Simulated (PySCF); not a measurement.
C3H9N, charge -1, doublet, at the geometry of the source list (a state made from the parent by changing its charge; the spin is typed, not shown lowest) (in this run its highest filled SCF level lies above zero, so its values depend strongly on the basis, on diffuse functions most of all); HF/6-31G (PySCF).

The PySCF input:
```python
from pyscf import gto, scf

mol = gto.Mole()
mol.atom = '''
    C    -0.357600    1.300200    0.294800
    N    -0.136800   -0.123200    0.438700
    C     1.266800   -0.452700    0.309200
    C    -0.942000   -0.877000   -0.498700
    H    -0.066700    1.678000   -0.698900
    H     0.221400    1.828800    1.050400
    H    -1.413400    1.514700    0.452500
    H     1.673700   -0.200100   -0.683500
    H     1.399100   -1.520300    0.477400
    H     1.831600    0.091100    1.064700
    H    -0.692900   -0.654800   -1.549100
    H    -0.790500   -1.941000   -0.323500
    H    -1.992700   -0.643600   -0.334100
'''
mol.basis = '6-31g'
mol.charge = -1
mol.spin = 1
mol.verbose = 4
mol.build()

mf = scf.UHF(mol)
mf.kernel()
```

Output, abridged:

```
PySCF version 2.14.0

[INPUT] verbose = 4
[INPUT] num. atoms = 13
[INPUT] num. electrons = 35
[INPUT] charge = -1
[INPUT] spin (= nelec alpha-beta = 2S) = 1
[INPUT] symmetry False subgroup None
[INPUT] Mole.unit = angstrom
[INPUT] Symbol           X                Y                Z      unit          X                Y                Z       unit  Magmom
[INPUT]  1 C     -0.357600000000   1.300200000000   0.294800000000 AA   -0.675766062144   2.457021907159   0.557091261522 Bohr   0.0
[INPUT]  2 N     -0.136800000000  -0.123200000000   0.438700000000 AA   -0.258514533841  -0.232814258546   0.829022850847 Bohr   0.0
[INPUT]  3 C      1.266800000000  -0.452700000000   0.309200000000 AA    2.393905054599  -0.855479016591   0.584303317716 Bohr   0.0
[INPUT]  4 C     -0.942000000000  -0.877000000000  -0.498700000000 AA   -1.780122009340  -1.657289811244  -0.942406418321 Bohr   0.0
[INPUT]  5 H     -0.066700000000   1.678000000000  -0.698900000000 AA   -0.126044732508   3.170960437020  -1.320729588459 Bohr   0.0
[INPUT]  6 H      0.221400000000   1.828800000000   1.050400000000 AA    0.418385363979   3.455931136605   1.984968321243 Bohr   0.0
[INPUT]  7 H     -1.413400000000   1.514700000000   0.452500000000 AA   -2.670938904460   2.862368160879   0.855101071366 Bohr   0.0
[INPUT]  8 H      1.673700000000  -0.200100000000  -0.683500000000 AA    3.162834614685  -0.378134197525  -1.291627806140 Bohr   0.0
[INPUT]  9 H      1.399100000000  -1.520300000000   0.477400000000 AA    2.643915820879  -2.872950627176   0.902155251867 Bohr   0.0
[INPUT] 10 H      1.831600000000   0.091100000000   1.064700000000 AA    3.461222369753   0.172154049948   2.011991404824 Bohr   0.0
[INPUT] 11 H     -0.692900000000  -0.654800000000  -1.549100000000 AA   -1.309391231711  -1.237392666365  -2.927374739564 Bohr   0.0
[INPUT] 12 H     -0.790500000000  -1.941000000000  -0.323500000000 AA   -1.493828501469  -3.667958407781  -0.611326401297 Bohr   0.0
[INPUT] 13 H     -1.992700000000  -0.643600000000  -0.334100000000 AA   -3.765657248421  -1.216227733770  -0.631357498217 Bohr   0.0

nuclear repulsion = 139.207885498508
number of shells = 38
number of NR pGTOs = 124
number of NR cGTOs = 54
basis = 6-31g
ecp = {}

******** <class 'pyscf.scf.uhf.UHF'> ********
method = UHF
initial guess = minao
damping factor = 0
level_shift factor = 0
DIIS = <class 'pyscf.scf.diis.CDIIS'>
diis_start_cycle = 1
diis_space = 8
diis_damp = 0
SCF conv_tol = 1e-09
SCF conv_tol_grad = None
SCF max_cycles = 50
direct_scf = True
direct_scf_tol = 1e-13
number electrons alpha = 18  beta = 17
Set gradient conv threshold to 3.16228e-05
init E= -173.815825069404

cycle= 1 E= -172.946576857862  delta_E= 0.869  |g|= 0.184  |ddm|= 7.07
cycle= 2 E= -172.972487219713  delta_E= -0.0259  |g|= 0.045  |ddm|= 0.895
cycle= 3 E= -172.974280431341  delta_E= -0.00179  |g|= 0.0183  |ddm|= 0.27
cycle= 4 E= -172.974463639374  delta_E= -0.000183  |g|= 0.0041  |ddm|= 0.0697
cycle= 5 E= -172.974503191255  delta_E= -3.96e-05  |g|= 0.00167  |ddm|= 0.0758
cycle= 6 E= -172.974514182613  delta_E= -1.1e-05  |g|= 0.000882  |ddm|= 0.0568
cycle= 7 E= -172.9745186042  delta_E= -4.42e-06  |g|= 0.000494  |ddm|= 0.0426
cycle= 8 E= -172.974520390944  delta_E= -1.79e-06  |g|= 0.000201  |ddm|= 0.0343
cycle= 9 E= -172.97452073842  delta_E= -3.47e-07  |g|= 8.23e-05  |ddm|= 0.0174
cycle= 10 E= -172.974520775052  delta_E= -3.66e-08  |g|= 3.89e-05  |ddm|= 0.0042
cycle= 11 E= -172.974520784757  delta_E= -9.7e-09  |g|= 8.37e-06  |ddm|= 0.00333
cycle= 12 E= -172.974520784979  delta_E= -2.22e-10  |g|= 3.91e-06  |ddm|= 0.000334
Extra cycle  E= -172.974520785004  delta_E= -2.52e-11  |g|= 2.7e-06  |ddm|= 5.78e-05
converged SCF energy = -172.974520785004  <S^2> = 0.75457356  2S+1 = 2.0045683
```
